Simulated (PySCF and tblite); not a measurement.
## Conformer ensemble of C3H7F, numbered as in [CH3:1][CH2:2][CH2:3][F:4]

Search: ETKDG and KDG, MMFF94s, GFN2-xTB, 90 starts; geometries at PBE0-D3(BJ)/def2-SVP. Weights use PBE0-D3(BJ)/def2-TZVP energies plus GFN2-xTB zero-point and thermal terms (modes under about 100 cm⁻¹ blended into free rotors). Symmetry numbers and mirror images are counted. Conformers within 4 kcal/mol (GFN2-xTB free energy) were kept, 7 at most. GIAO shieldings: PBE0/pcSseg-2. Couplings: B3LYP/pcSseg-1 with pcJ-1 on H, F (gas phase; spin-dipole term only for pairs with B, N, F, Si or P). Couplings are for ¹⁹F, ¹H; a prime marks the second kind of pair between the same two sets of atoms. Shifts are against TMS (¹H), TMS (¹³C), CFCl3 (¹⁹F) at the same level. (PySCF 2.14, tblite 0.8.)

Torsions listed: C1–C2–C3–F4. Of a mirror pair one member is shown.

```
conformer  shape   symmetry  E(GFN2) kcal/mol  E(DFT) kcal/mol  G(298.15 K) kcal/mol  weight %  dipole D
        1    60°  C1 (pair)              0.28             0.00                  0.00      72.0      1.74
        2   179°         Cs              0.00             0.20                  0.56      28.0      1.84
```

Weights (%) against temperature:

```tsv
T (K)	1	2	S(mix) cal/mol/K
200	75.1	24.9	2.15
250	73.3	26.7	2.16
298.15	72.0	28.0	2.17
350	71.1	28.9	2.17
400	70.4	29.6	2.18
```

Averaged shifts at 298.15 K. ¹H: 4.30 (H3, 2H), 1.60 (H2, 2H), 0.98 (H1, 3H) ppm. ¹³C: 88.3 (C3), 28.5 (C2), 11.3 (C1) ppm. ¹⁹F: -242.2 (F4) ppm.

Averaged couplings (Hz): ⁴J(H1,F4) 0.5, ³J(H2,F4) 22.1, ²J(H3,F4) 54.5, ²J(H1,H1) -14.3, ³J(H1,H2) 8.2, ²J(H2,H2) -15.5, ³J(H2,H3) 7.2, ³J(H2,H3′) 6.2, ²J(H3,H3) -10.4. Computed couplings to fluorine can be off by tens of per cent at such levels.

Coordinates of conformer 1 (Å):

```xyz
11

C     1.195   -0.476    0.088
C     0.137    0.600   -0.093
C    -1.273    0.055   -0.085
F    -1.538   -0.575    1.110
H     1.163   -1.212   -0.731
H     2.207   -0.046    0.113
H     1.033   -1.020    1.031
H     0.285    1.136   -1.046
H     0.223    1.357    0.705
H    -2.011    0.864   -0.220
H    -1.415   -0.681   -0.897
```

Unscaled ¹⁹F shifts at such levels can be off by tens of ppm; differences between conformers or isomers are more reliable. Shifts are unscaled: against experiment ¹³C can be off by 15 ppm or more and ¹H by 0.8 ppm.

Search and properties took 52 s on 1 thread of Arm Neoverse V2 (shared host) (rough), launched as `OMP_NUM_THREADS=1 python ens_run.py task.json out`.
